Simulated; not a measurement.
Input (wB97X/def2-TZVPD):

Input:
```yaml
crystal:
  periodic: [false, false, false]
  atoms:
    - {symbol: N, position_ang: [-1.07201969, 0.30995861, 0.43438167]}
    - {symbol: C, position_ang: [0.40417145, 0.22348478, 0.25168814]}
    - {symbol: O, position_ang: [0.89052568, -0.57475221, -0.63048817]}
    - {symbol: H, position_ang: [-1.37538165, -0.63905326, 0.64679768]}
    - {symbol: H, position_ang: [-1.49614046, 0.47367363, -0.49792324]}
    - {symbol: H, position_ang: [0.82642575, 1.25277844, 0.34423042]}
basis:
  gaussian:
    orbitals: def2-TZVPD
hamiltonian:
  xc: {name: wB97X}
total_charge: -1
magnetization: {spin_polarized: true, initial_magnetization: 1}
```

End of the output:

```
WARN dft: RAYON_NUM_THREADS=1 ignored (pool sized by the plan → 1); use --threads N
Functional definition: wB97X
integrals: 0.05 GiB planned
690 factors; their error is unknown
integrals: 0.08 GiB planned
246 factors; integrals over basis functions are off by at most 2.3e-5 eV
mean field: 0.71 GiB planned
mean field evaluation 1: about -4620.7687 eV, gradient 1.8e1 eV
mean field evaluation 2: about -4621.1025 eV, gradient 1.9e1 eV
mean field evaluation 4: about -4622.1925 eV, gradient 1.6e0 eV
mean field evaluation 8: about -4622.2084 eV, gradient 6.0e-2 eV
mean field evaluation 16: about -4622.2039 eV, gradient 7.0e-4 eV
mean field -4622.20385069 eV, -169.8628584705 hartree, gradient 6.1e-5 eV, S^2 0.755255; 0 other end points of the search recorded, 0 dependent functions left out
reference -4622.20382436 eV, -169.8628575030 hartree; 13, 12 occupied and 128, 129 virtual orbitals, 690 factors
Total energy: -4622.20382436 eV, -169.8628575030 hartree
```
